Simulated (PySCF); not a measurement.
**Ways to converge the SCF of PC**

The same problem is solved with other solver options, one edit a run.

Method: method and basis as typed in the scripts; program: PySCF 2.14.0.

3 further runs of the same task are left out: 3 that didn't finish.

**1. The starting structure**

PC: 2 atoms, charge 0, spin multiplicity 2.

Bond lengths: P1–C2 1.597 Å.

**2. Base script**

Contents of input.py:

```python
from pyscf import gto, scf, ci

mol = gto.M(
    atom='P 0 0 0; C 0 0 1.597',
    basis='pcseg-1',
    charge=0,
    spin=1,
    verbose=4,
)
mf = scf.UHF(mol)
mf = mf.newton()
mf.kernel()
ci.CISD(mf, frozen=6).kernel()
mf.dip_moment()
print('orbital energies (hartree):', [e[max(0, n-3):n+3].round(4) for e, n in zip(mf.mo_energy, mol.nelec)])
```

On the command line:

```bash
$ python input.py
```

The log of this run is left out.

In short: E(SCF) = -378.442977 Eh, 5 macro-iterations, E(CISD) − E(SCF) = -0.18293 Eh, ⟨S²⟩ = 1.705, μ = 0.15 D (of the SCF density).

⟨S²⟩ = 1.71 against 0.75 for a pure state: the determinant is spin-contaminated. The bond length is a typed value, not an optimised one.

**3. Cycle limit 5**

Edit 1 changes cycle limit: 50 → 5.

Changes to input.py since step 2:

```diff
@@ -10,2 +10,3 @@
 mf = scf.UHF(mol)
+mf.max_cycle = 5
 mf = mf.newton()
```

On the command line:

```bash
$ python input.py
```

The log of the run:

```text
PySCF version 2.14.0

[INPUT] verbose = 4
[INPUT] num. atoms = 2
[INPUT] num. electrons = 21
[INPUT] charge = 0
[INPUT] spin (= nelec alpha-beta = 2S) = 1
[INPUT] symmetry False subgroup None
[INPUT] Mole.unit = angstrom
[INPUT] Symbol           X                Y                Z      unit          X                Y                Z       unit  Magmom
[INPUT]  1 P      0.000000000000   0.000000000000   0.000000000000 AA    0.000000000000   0.000000000000   0.000000000000 Bohr   0.0
[INPUT]  2 C      0.000000000000   0.000000000000   1.597000000000 AA    0.000000000000   0.000000000000   3.017892620930 Bohr   0.0

nuclear repulsion = 29.8221346166562
number of shells = 6
number of NR pGTOs = 69
number of NR cGTOs = 32
basis = pcseg-1
ecp = {}

******** <class 'pyscf.soscf.newton_ah.SecondOrderUHF'> ********
method = SecondOrderUHF
initial guess = minao
damping factor = 0
level_shift factor = 0
DIIS = <class 'pyscf.scf.diis.CDIIS'>
diis_start_cycle = 1
diis_space = 8
diis_damp = 0
SCF conv_tol = 1e-09
SCF conv_tol_grad = None
SCF max_cycles = 5
direct_scf = True
direct_scf_tol = 1e-13
number electrons alpha = 11  beta = 10
******** <class 'pyscf.scf.uhf.UHF'> Newton solver flags ********
SCF tol = 1e-09
conv_tol_grad = None
max. SCF cycles = 5
direct_scf = True
direct_scf_tol = 1e-13
max_cycle_inner = 12
max_stepsize = 0.05
ah_start_tol = 1e+09
ah_level_shift = 0
ah_conv_tol = 1e-12
ah_lindep = 1e-14
ah_start_cycle = 1
ah_max_cycle = 40
ah_grad_trust_region = 2.5
kf_interval = 4
kf_trust_region = 5
canonicalization = True
Set conv_tol_grad to 3.16228e-05
[... the frontier-level lines of each cycle are left out ...]

Initial guess E= -378.360599745677  |g|= 0.208819
macro= 0  E= -378.417888867495  delta_E= -0.0572891  |g|= 0.0956059  3 KF 19 JK
macro= 1  E= -378.409179751734  delta_E= 0.00870912  |g|= 0.043309  3 KF 13 JK
macro= 2  E= -378.442753595296  delta_E= -0.0335738  |g|= 0.0166957  3 KF 9 JK
macro= 3  E= -378.442976500323  delta_E= -0.000222905  |g|= 3.67684e-05  3 KF 11 JK
macro= 4  E= -378.442976500359  delta_E= -3.65503e-11  |g|= 9.58556e-06  1 KF 2 JK
Canonicalize SCF orbitals
macro X = 5  E=-378.442976500359  |g|= 9.58556e-06  total 14 KF 60 JK
converged SCF energy = -378.442976500359  <S^2> = 1.7052173  2S+1 = 2.7965817

******** <class 'pyscf.ci.ucisd.UCISD'> ********
CISD nocc = (np.int64(5), np.int64(4)), nmo = (26, 26)
frozen orbitals 6
max_cycle = 50
direct = 0
conv_tol = 1e-09
max_cycle = 50
max_space = 12
lindep = 0
nroots = 1
Init t2, MP2 energy = -0.156841122754257
UCISD converged
E(UCISD) = -378.6259019438128  E_corr = -0.1829254434537242
Dipole moment(X, Y, Z, Debye): -0.00000, -0.00000, -0.15428
orbital energies (hartree): [array([-0.4657, -0.4571, -0.4571,  0.0656,  0.0656,  0.1887]), array([-0.5403, -0.3952, -0.3952,  0.0344,  0.1301,  0.1301])]
```

Wall time 0.87 s (1 thread, shared host).

This run: E(SCF) = -378.442977 Eh (no change), 5 macro-iterations, E(CISD) − E(SCF) = -0.18293 Eh, ⟨S²⟩ = 1.705, μ = 0.15 D (of the SCF density).

**4. Damping 0.5**

Edit 2 changes damping: none → 0.5.

Changes to input.py since step 2:

```diff
@@ -10,2 +10,4 @@
 mf = scf.UHF(mol)
+mf.damp = 0.5
+mf.diis_start_cycle = 8
 mf = mf.newton()
```

On the command line:

```bash
$ python input.py
```

The log of the run:

```text
[... 23 set-up lines left out, the same as in an earlier log ...]
damping factor = 0.5
[... 2 set-up lines left out, the same as in an earlier log ...]
diis_start_cycle = 8
[... 4 set-up lines left out, the same as in an earlier log ...]
SCF max_cycles = 50
[... 6 set-up lines left out, the same as in an earlier log ...]
max. SCF cycles = 50
[... 21 set-up lines left out, the same as in an earlier log ...]
macro= 0  E= -378.417888867495  delta_E= -0.0572891  |g|= 0.0956059  3 KF 19 JK
macro= 1  E= -378.409179751734  delta_E= 0.00870912  |g|= 0.043309  3 KF 13 JK
macro= 2  E= -378.442753595296  delta_E= -0.0335738  |g|= 0.0166957  3 KF 9 JK
macro= 3  E= -378.442976500323  delta_E= -0.000222905  |g|= 3.67684e-05  3 KF 11 JK
macro= 4  E= -378.442976500359  delta_E= -3.65503e-11  |g|= 9.58556e-06  1 KF 2 JK
Canonicalize SCF orbitals
macro X = 5  E=-378.442976500359  |g|= 9.58556e-06  total 14 KF 60 JK
converged SCF energy = -378.442976500359  <S^2> = 1.7052173  2S+1 = 2.7965817

******** <class 'pyscf.ci.ucisd.UCISD'> ********
CISD nocc = (np.int64(5), np.int64(4)), nmo = (26, 26)
frozen orbitals 6
max_cycle = 50
direct = 0
conv_tol = 1e-09
max_cycle = 50
max_space = 12
lindep = 0
nroots = 1
Init t2, MP2 energy = -0.156841122754257
UCISD converged
E(UCISD) = -378.6259019438128  E_corr = -0.1829254434537242
Dipole moment(X, Y, Z, Debye): -0.00000, -0.00000, -0.15428
orbital energies (hartree): [array([-0.4657, -0.4571, -0.4571,  0.0656,  0.0656,  0.1887]), array([-0.5403, -0.3952, -0.3952,  0.0344,  0.1301,  0.1301])]
```

It took 0.86 s on 1 thread, shared host.

This run: E(SCF) = -378.442977 Eh (no change), 5 macro-iterations, E(CISD) − E(SCF) = -0.18293 Eh, ⟨S²⟩ = 1.705, μ = 0.15 D (of the SCF density).

**5. Damping 0.8**

Edit 3 changes damping: none → 0.8.

Changes to input.py since step 2:

```diff
@@ -10,2 +10,4 @@
 mf = scf.UHF(mol)
+mf.damp = 0.8
+mf.diis_start_cycle = 8
 mf = mf.newton()
```

On the command line:

```bash
$ python input.py
```

The log of the run:

```text
[... 23 set-up lines left out, the same as in an earlier log ...]
damping factor = 0.8
[... 36 set-up lines left out, the same as in an earlier log ...]
macro= 0  E= -378.417888867495  delta_E= -0.0572891  |g|= 0.0956059  3 KF 19 JK
macro= 1  E= -378.409179751734  delta_E= 0.00870912  |g|= 0.043309  3 KF 13 JK
macro= 2  E= -378.442753595296  delta_E= -0.0335738  |g|= 0.0166957  3 KF 9 JK
macro= 3  E= -378.442976500323  delta_E= -0.000222905  |g|= 3.67684e-05  3 KF 11 JK
macro= 4  E= -378.442976500359  delta_E= -3.65503e-11  |g|= 9.58556e-06  1 KF 2 JK
Canonicalize SCF orbitals
macro X = 5  E=-378.442976500359  |g|= 9.58556e-06  total 14 KF 60 JK
converged SCF energy = -378.442976500359  <S^2> = 1.7052173  2S+1 = 2.7965817

******** <class 'pyscf.ci.ucisd.UCISD'> ********
CISD nocc = (np.int64(5), np.int64(4)), nmo = (26, 26)
frozen orbitals 6
max_cycle = 50
direct = 0
conv_tol = 1e-09
max_cycle = 50
max_space = 12
lindep = 0
nroots = 1
Init t2, MP2 energy = -0.156841122754257
UCISD converged
E(UCISD) = -378.6259019438128  E_corr = -0.1829254434537242
Dipole moment(X, Y, Z, Debye): -0.00000, -0.00000, -0.15428
orbital energies (hartree): [array([-0.4657, -0.4571, -0.4571,  0.0656,  0.0656,  0.1887]), array([-0.5403, -0.3952, -0.3952,  0.0344,  0.1301,  0.1301])]
```

Run time: 0.85 s. Hardware: 1 thread, shared host.

This run: E(SCF) = -378.442977 Eh (no change), 5 macro-iterations, E(CISD) − E(SCF) = -0.18293 Eh, ⟨S²⟩ = 1.705, μ = 0.15 D (of the SCF density).

**6. Convergence threshold 1e-05 hartree**

Edit 4 changes convergence threshold: default → 1e-05 hartree.

Changes to input.py since step 2:

```diff
@@ -10,2 +10,3 @@
 mf = scf.UHF(mol)
+mf.conv_tol = 1e-05
 mf = mf.newton()
```

On the command line:

```bash
$ python input.py
```

The log of the run:

```text
[... 29 set-up lines left out, the same as in an earlier log ...]
SCF conv_tol = 1e-05
[... 6 set-up lines left out, the same as in an earlier log ...]
SCF tol = 1e-05
[... 16 set-up lines left out, the same as in an earlier log ...]
Set conv_tol_grad to 0.00316228
[... 6 set-up lines left out, the same as in an earlier log ...]
macro= 0  E= -378.417888867495  delta_E= -0.0572891  |g|= 0.0956059  3 KF 19 JK
macro= 1  E= -378.409179751734  delta_E= 0.00870912  |g|= 0.043309  3 KF 13 JK
macro= 2  E= -378.442757196128  delta_E= -0.0335774  |g|= 0.0166957  2 KF 8 JK
macro= 3  E= -378.442975478688  delta_E= -0.000218283  |g|= 0.00627164  1 KF 5 JK
macro= 4  E= -378.442975485997  delta_E= -7.30961e-09  |g|= 0.000657066  1 KF 2 JK
Canonicalize SCF orbitals
macro X = 5  E=-378.442975485997  |g|= 0.000657066  total 11 KF 53 JK
converged SCF energy = -378.442975485997  <S^2> = 1.708547  2S+1 = 2.798962

******** <class 'pyscf.ci.ucisd.UCISD'> ********
CISD nocc = (np.int64(5), np.int64(4)), nmo = (26, 26)
frozen orbitals 6
max_cycle = 50
direct = 0
conv_tol = 1e-09
max_cycle = 50
max_space = 12
lindep = 0
nroots = 1
Init t2, MP2 energy = -0.156615619214026
UCISD converged
E(UCISD) = -378.6258255544528  E_corr = -0.1828500684552845
Dipole moment(X, Y, Z, Debye): -0.00000, -0.00000, -0.15003
orbital energies (hartree): [array([-0.4655, -0.4573, -0.4573,  0.0658,  0.0658,  0.1888]), array([-0.5403, -0.3952, -0.3952,  0.0347,  0.1303,  0.1303])]
```

Run time: 0.87 s. Hardware: 1 thread, shared host.

Outcome: E(SCF) = -378.442975 Eh (no change), 5 macro-iterations, E(CISD) − E(SCF) = -0.18285 Eh, ⟨S²⟩ = 1.709, μ = 0.15 D (of the SCF density).

**7. Side by side**

```
                                run  E(SCF) (hartree)  from base (eV)   cycles  gap, α spin (eV)  SCF dipole (D)                            after the SCF
                               base       -378.442977               0  5 macro             14.22            0.15  CISD correlation -4.978 eV, core frozen
                      cycle limit 5       -378.442977          0.0000  5 macro             14.22            0.15  CISD correlation -4.978 eV, core frozen
                        damping 0.5       -378.442977          0.0000  5 macro             14.22            0.15  CISD correlation -4.978 eV, core frozen
                        damping 0.8       -378.442977          0.0000  5 macro             14.22            0.15  CISD correlation -4.978 eV, core frozen
convergence threshold 1e-05 hartree       -378.442975          0.0000  5 macro             14.23            0.15  CISD correlation -4.976 eV, core frozen
```

Wall time on 1 thread, shared host, start-up included: base 0.87 s; cycle limit 5 0.87 s; damping 0.5 0.86 s; damping 0.8 0.85 s; convergence threshold 1e-05 hartree 0.87 s.

Distance from each run's final energy (log10 hartree) by cycle:

```
                                run  cycle 1  cycle 2  cycle 3  cycle 5  cycle 8  cycle 12
                               base     -1.6     -1.5     -3.7    < -11     done      done
                      cycle limit 5     -1.6     -1.5     -3.7    < -11     done      done
                        damping 0.5     -1.6     -1.5     -3.7    < -11     done      done
                        damping 0.8     -1.6     -1.5     -3.7    < -11     done      done
convergence threshold 1e-05 hartree     -1.6     -1.5     -3.7    < -11     done      done
```

**Reading.** The SCF energy stays the same, to the digits that matter, with cycle limit 5 or damping 0.5 or damping 0.8 or convergence threshold 1e-05 hartree. The cycles with damping 0.5 or damping 0.8 repeat those of the base digit for digit, so the setting never acted.
